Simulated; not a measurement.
System: hydrogen atom, H, charge 0, multiplicity 2.

Quantity: electron affinity (to the singlet state of charge -1; a negative value means that the extra electron is unbound and the number depends on the basis; each state is the SCF solution reached for its spin; for the singlet the Hartree-Fock reference is unstable and T1 is 0.025), in eV. Open shells are spin-unrestricted. No spin-orbit coupling. Non-relativistic. Anions need diffuse functions: aug- sets have them; def2-D sets add few. CBS marks a two-point X^-3 extrapolation of the correlation energy; Hartree-Fock from the larger set.

```csv
level,program,electron affinity (eV)
wB97X-V/def2-TZVPD,unnamed code,0.09
SCS-MP2/aug-cc-pVDZ,unnamed code,0.48
SCS-MP2/def2-SVPD,unnamed code,-0.66
SCS-MP2/def2-TZVPPD,unnamed code,-0.07
SCS-MP2/def2-QZVPPD,unnamed code,0.27
CCSD/aug-cc-pVDZ,unnamed code,___
CCSD/aug-cc-pVTZ,unnamed code,___
CCSD/def2-TZVPPD,unnamed code,___
CCSD/aug-cc-pVQZ,unnamed code,___
"CCSD(T)/CBS(aug-cc-pVTZ,aug-cc-pVQZ)",unnamed code,0.75
```

**Question.** Fill in the missing entries.

**Answer.** 
- CCSD/aug-cc-pVDZ, electron affinity (eV): 0.67
- CCSD/aug-cc-pVTZ, electron affinity (eV): 0.73
- CCSD/def2-TZVPPD, electron affinity (eV): 0.03
- CCSD/aug-cc-pVQZ, electron affinity (eV): 0.74

The program is a code for electronic structure.
